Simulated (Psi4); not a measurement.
# CCl2 (dichloromethylene): SCS(N)-MP2/2ZaPa-NR (Cholesky decomposition)

What is the energy change on altering one bond length of CCl2 (dichloromethylene) at SCS(N)-MP2/2ZaPa-NR (Cholesky decomposition)? 

Program for the calculation: Psi4 1.11.

3 further runs of the same task are left out: 3 set aside as unsound or not needed.

## (1) The structure to begin with

CCl2: 3 atoms, total charge 0, spin state singlet. SMILES: `Cl[C]Cl`. The coordinates come from a PBE0-D4/def2-TZVP relaxation.

Bond lengths: Cl1–C2 1.708 Å, C2–Cl3 1.708 Å. Angles: Cl1–C2–Cl3 109.5°.

## (2) The energy at SCS(N)-MP2/2ZaPa-NR (Cholesky decomposition)

ccl2.in

```
memory 1600 mb

molecule geom {
  0 1
  Cl     1.236700    -0.329300     0.644300
  C     -0.231600    -0.585100    -0.189800
  Cl    -1.005100     0.914500    -0.454500
}

set {
  basis 2ZaPa-NR
  scf_type cd
  freeze_core true
}

energy("scs(n)-mp2")
print_variables()
```

On the command line:

```
$ psi4 -i ccl2.in -o ccl2.out -n 1
```

ccl2.out:

```text
[...]
  Running in cs symmetry.
[...]
  Nuclear repulsion =  118.034069031944654
[...]
  Multiplicity = 1
[...]
  Nalpha       = 20
  Nbeta        = 20
[...]
    Number of basis functions: 72
[...]
   @RHF iter   1:  -956.73639929645174   -2.73203e-01   3.37197e-03 ADIIS/DIIS
[...]
   @RHF iter  12:  -956.76489771209867    0.00000e+00   1.83187e-09 DIIS
[...]
    Orbital Energies [Eh]
    ---------------------
    Doubly Occupied:
       1Ap  -104.874026     2Ap  -104.874012     3Ap   -11.412342
       4Ap   -10.609669     5Ap   -10.609650     6Ap    -8.076006
       7Ap    -8.075994     1App   -8.073022     2App   -8.073009
       8Ap    -8.072147     9Ap    -8.072135    10Ap    -1.239717
      11Ap    -1.137462    12Ap    -0.814551    13Ap    -0.625910
      14Ap    -0.589915     3App   -0.562257     4App   -0.491230
      15Ap    -0.474842    16Ap    -0.403567
[...]
  @RHF Final Energy:  -956.76489771209867
   => Energetics <=
    Nuclear Repulsion Energy =            118.0340690319446537
    One-Electron Energy =               -1555.2750129514836317
    Two-Electron Energy =                 480.4760462074403335
    Total Energy =                       -956.7648977120986729
[...]
 Multipole Moments:
 ------------------------------------------------------------------------------------
     Multipole            Electronic (a.u.)      Nuclear  (a.u.)        Total (a.u.)
 ------------------------------------------------------------------------------------
 L = 1.  Multiply by 2.5417464519 to convert [e a0] to [Debye]
 Dipole X            :          0.2972796           -0.1183992            0.1788804
 Dipole Y            :          0.5932198           -0.2363729            0.3568469
 Dipole Z            :          0.0000000            0.0000000            0.0000000
 Magnitude           :                                                    0.3991715
[...]
	SCS-MP2 Total Energy (a.u.)        :  -957.15181536060959
	SOS-MP2 Total Energy (a.u.)        :  -957.11595598178792
	SCSN-MP2 Total Energy (a.u.)       :  -956.95423523227760
[...]
	SOS-PI-MP2 Total Energy (a.u.)     :  -957.17446569340279
[...]
	MP2 Total Energy (a.u.)            :  -957.16502440663839
[...]
```

It took 3.9 s on 1 thread of Intel Xeon Platinum 8488C (Sapphire Rapids), shared host; peak memory 0.26 GiB.

## (3) The distorted shape, same level

run.py

```python
import psi4

psi4.set_memory(1600000000)
psi4.set_num_threads(1)
psi4.set_output_file('run.log', False)

geom = psi4.geometry("""
0 1
Cl     1.089830    -0.354887     0.560867
C     -0.231600    -0.585100    -0.189800
Cl    -1.005100     0.914500    -0.454500
units angstrom
""")

options = {'scf_type': 'cd', 'freeze_core': True}
psi4.set_options(options)

e_tot = psi4.energy("scs(n)-mp2/2ZaPa-NR", molecule=geom)
print(f'scs(n)-mp2/2ZaPa-NR energy: {e_tot:.10f} Eh')
```

On the command line:

```
$ python run.py
```

run.log:

```text
[...]
  Running in cs symmetry.
[...]
  Nuclear repulsion =  124.393152304085078
[...]
  Multiplicity = 1
[...]
  Nalpha       = 20
  Nbeta        = 20
[...]
    Number of basis functions: 72
[...]
   @RHF iter   1:  -956.72123416447300    5.80816e-02   3.11373e-03 ADIIS/DIIS
[...]
   @RHF iter  13:  -956.74805642004196    6.82121e-13   2.94402e-09 DIIS
[...]
    Orbital Energies [Eh]
    ---------------------
    Doubly Occupied:
       1Ap  -104.888229     2Ap  -104.856940     3Ap   -11.378525
       4Ap   -10.628976     5Ap   -10.593292     6Ap    -8.095642
       1App   -8.092209     7Ap    -8.090902     8Ap    -8.059643
       2App   -8.056574     9Ap    -8.055822    10Ap    -1.292474
      11Ap    -1.140371    12Ap    -0.816792    13Ap    -0.643862
      14Ap    -0.609775     3App   -0.589679     4App   -0.487743
      15Ap    -0.469325    16Ap    -0.385164
[...]
  @RHF Final Energy:  -956.74805642004196
   => Energetics <=
    Nuclear Repulsion Energy =            124.3931523040850777
    One-Electron Energy =               -1567.8185358123473634
    Two-Electron Energy =                 486.6773270882202951
    Total Energy =                       -956.7480564200419622
[...]
 Multipole Moments:
 ------------------------------------------------------------------------------------
     Multipole            Electronic (a.u.)      Nuclear  (a.u.)        Total (a.u.)
 ------------------------------------------------------------------------------------
 L = 1.  Multiply by 2.5417464519 to convert [e a0] to [Debye]
 Dipole X            :          0.6845928           -0.0957556            0.5888372
 Dipole Y            :          0.5226298           -0.2329275            0.2897023
 Dipole Z            :          0.0000000            0.0000000            0.0000000
 Magnitude           :                                                    0.6562444
[...]
	SCS-MP2 Total Energy (a.u.)        :  -957.13328878432583
	SOS-MP2 Total Energy (a.u.)        :  -957.12616054116472
	SCSN-MP2 Total Energy (a.u.)       :  -956.93926198697307
[...]
	SOS-PI-MP2 Total Energy (a.u.)     :  -957.15524547355881
[...]
	MP2 Total Energy (a.u.)            :  -957.14754527064804
[...]
```

On the terminal:

```text
scs(n)-mp2/2ZaPa-NR energy: -956.9392619870 Eh
```

Run time: 3.9 s. Hardware: 1 thread of Intel Xeon Platinum 8488C (Sapphire Rapids), shared host; peak memory 0.26 GiB.

## (4) Outcome

Level: SCS(N)-MP2/2ZaPa-NR (Cholesky decomposition), 11 core orbitals frozen.

| quantity | value |
| --- | --- |
| first shape: total energy | -956.95424 Eh |
| first shape: HOMO energy (Hartree–Fock orbitals) | -10.98 eV |
| first shape: LUMO energy (Hartree–Fock orbitals) | 0.63 eV |
| first shape: HOMO–LUMO gap (Hartree–Fock orbitals) | 11.61 eV |
| first shape: correlation energy (11 core orbitals frozen) | -189.3 mEh |
| distorted shape: total energy | -956.93926 Eh |
| distorted shape: HOMO energy (Hartree–Fock orbitals) | -10.48 eV |
| distorted shape: LUMO energy (Hartree–Fock orbitals) | 1.00 eV |
| distorted shape: HOMO–LUMO gap (Hartree–Fock orbitals) | 11.48 eV |
| distorted shape: correlation energy (11 core orbitals frozen) | -191.2 mEh |
| energy change with the Cl1–C2 bond shortened from 1.708 to 1.537 Å | 0.407 eV |

With the Cl1–C2 bond shortened from 1.708 to 1.537 Å the energy rises by 0.41 eV (39.3 kJ/mol). The first shape isn't relaxed at this level, so the change isn't measured from a minimum.
